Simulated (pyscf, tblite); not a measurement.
**Routes from H₂B–F (SMILES BF) + HF (SMILES F)**

Candidate steps break at most two bonds and form at most two. Each was searched with GFN2-xTB (tblite) first. Optimised with ωB97X-D3(BJ)/def2-SVP in PySCF. Correlated levels are frozen-core, on RHF or UHF. ΔMP2 is the change of the MP2 total energy from the triple- to the quadruple-zeta basis. Energies: CCSD(T)/def2-TZVPP + ΔMP2(QZVPP), eV, from the separated reactants, singlet surface.

```
products                                                       type   ΔE‡    ΔE  ΔG‡ 298 K  ΔG‡ 900 K  ν‡ (cm⁻¹)
----------  -------------------------------------------------------  ----  ----  ---------  ---------  ---------
H₂B–F + HF  four-centre exchange (B–F, F–H broken, B–F, F–H formed)  0.66  0.00       1.09       2.03       927i
H₂B–F + HF  four-centre exchange (B–H, F–H broken, B–H, F–H formed)  3.33  0.00       3.57       4.28      2752i
```

Candidates for which no direct saddle was found, with how the search ended (this doesn't prove that none exists):
- BH₃ + F–F: products over 85 kcal/mol up at GFN2-xTB; not searched further

The table leaves out the step to HBF₂ + H₂ (B–F and H–H formed), for which a four-centre saddle was found from the product side. Plain bond fissions and candidates not yet searched are not listed either. Any of these may be faster. Each barrier is that of the saddle found; lower ones may exist. The CCSD(T) − MP2 part came from the unnamed code, without density fitting, on the same reference.
